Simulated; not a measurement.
Zinc-blende AlP, treated with r²SCAN0 (PAW).

Numerical settings: plane-wave cutoff 600 eV, 8×8×8 k mesh, scalar-relativistic PAW data made under PBE.

Computed at the level's own relaxed cell.

```
AlP
1.0
    0.00000     2.73052     2.73052
    2.73052     0.00000     2.73052
    2.73052     2.73052     0.00000
Al P
1 1
Cartesian
  0.00000   0.00000   0.00000
  4.09578   4.09578   4.09578
```

Task: Give the elastic tensor (Voigt notation, GPa, ions relaxed, in the Cartesian axes of the cell as printed).

Result: 
```
  144.3    70.8    70.8     0.0     0.0     0.0
   70.8   144.3    70.8     0.0     0.0     0.0
   70.8    70.8   144.3     0.0     0.0     0.0
    0.0     0.0     0.0    69.6     0.0     0.0
    0.0     0.0     0.0     0.0    69.6     0.0
    0.0     0.0     0.0     0.0     0.0    69.6
```

Static lattice: no zero-point or thermal effects.
